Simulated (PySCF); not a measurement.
**BP86/pcseg-1 run of C2H5Al (AlH2(vinyl))**

What is the vertical ionisation energy of C2H5Al (AlH2(vinyl)) at BP86/pcseg-1? The job is set up through a Python script.

Program for the calculation: PySCF 2.14.0.

## (1) The system as given

The species is C2H5Al (8 atoms), meant as a singlet with charge 0. As SMILES, `[H][Al]([H])[CH]=C`. The shape comes from GFN2-xTB, which is rough for such elements, and wasn't checked as a minimum.

Bond lengths: Al1–C4 1.981 Å, C4–C5 1.340 Å, Al1–H2 1.551 Å, Al1–H3 1.551 Å, C4–H6 1.097 Å, C5–H7 1.082 Å, C5–H8 1.084 Å. Angles: Al1–C4–C5 123.2°, Al1–C4–H6 122.3°, C5–C4–H6 114.5°, H2–Al1–C4 123.4°, H3–Al1–C4 123.4°, C4–C5–H7 121.7°, C4–C5–H8 123.3°, H2–Al1–H3 113.2°, H7–C5–H8 115.0°.

## (2) The energy at BP86/pcseg-1

input.xyz reads:

```xyz
8

Al     0.757880     1.243210    -0.412700
H      2.305620     1.330790    -0.372710
H      0.067510     2.631930    -0.426090
C     -0.236320    -0.470400    -0.432500
C     -0.683170    -1.072300     0.678100
H     -0.464670    -1.005660    -1.362180
H     -0.522550    -0.646370     1.659470
H     -1.224290    -2.011190     0.668610
```

input.py reads:

```python
# AlH2(vinyl)
from pyscf import gto, dft

molecule = gto.Mole()
molecule.atom = 'input.xyz'
molecule.verbose = 3
molecule.max_memory = 1860
molecule.basis = 'pcseg-1'
molecule.build()

calc0 = dft.RKS(molecule, xc='bp86')
calc0.grids.level = 4
calc0.conv_tol = 1e-10
calc0.kernel()
if not calc0.converged:
    calc0 = calc0.newton().run(calc0.mo_coeff, calc0.mo_occ)

etot = calc0.e_tot
print('Final energy', etot)
```

Run with:

```sh
OMP_NUM_THREADS=1 python input.py
```

What it wrote:

```text
converged SCF energy = -321.588960098726
Final energy -321.5889600987255
```

Run time: 7.5 s. Hardware: 1 thread of Arm Neoverse V2, shared host; peak memory 0.35 GiB.

## (3) The doublet cation, same level

calc.py reads:

```python
from pyscf import gto, dft

mol = gto.Mole()
mol.atom = '''
Al     0.757880     1.243210    -0.412700
H      2.305620     1.330790    -0.372710
H      0.067510     2.631930    -0.426090
C     -0.236320    -0.470400    -0.432500
C     -0.683170    -1.072300     0.678100
H     -0.464670    -1.005660    -1.362180
H     -0.522550    -0.646370     1.659470
H     -1.224290    -2.011190     0.668610
'''
mol.max_memory = 1860
mol.spin = 1
mol.basis = 'pcseg-1'
mol.verbose = 4
mol.charge = 1
mol.build()

ks = dft.UKS(mol, xc='bp86')
ks.conv_tol = 1e-10
ks.grids.level = 4
ks.kernel()
if not ks.converged:
    ks = ks.newton().run(ks.mo_coeff, ks.mo_occ)

e_final = ks.e_tot
print('Final energy', e_final)
```

Run with:

```sh
OMP_NUM_THREADS=1 python calc.py
```

What it wrote:

```text
PySCF version 2.14.0

[... 58 lines left out ...]
WARN: HOMO -0.314709913483862 >= LUMO -0.314709913483863
[... 58 lines left out ...]
converged SCF energy = -321.234054494913  <S^2> = 0.75367939  2S+1 = 2.003676
Final energy -321.23405449491344
```

It took 16 s on 1 thread of Arm Neoverse V2, shared host; peak memory 0.36 GiB.

## (4) Results

Level: BP86/pcseg-1.

```
                                          quantity          value
                      singlet C2H5Al: total energy  -321.58896 Eh
                     singlet C2H5Al: dipole moment         0.65 D
                       singlet C2H5Al: HOMO energy       -6.67 eV
                       singlet C2H5Al: LUMO energy       -2.37 eV
                     singlet C2H5Al: HOMO–LUMO gap        4.30 eV
                      doublet cation: total energy  -321.23405 Eh
doublet cation: HOMO energy (highest over α and β)      -13.17 eV
 doublet cation: LUMO energy (lowest over α and β)      -12.65 eV
                              doublet cation: ⟨S²⟩          0.754
vertical ionisation energy (to the doublet cation)       9.657 eV
```

In words: Removing an electron at fixed nuclei costs 9.66 eV (932 kJ/mol). −ε(HOMO) before ionisation, 6.67 eV, is 2.99 eV below this ionisation energy. Mulliken charges (doublet cation) run from -0.32 on C4 to +0.75 on Al1.
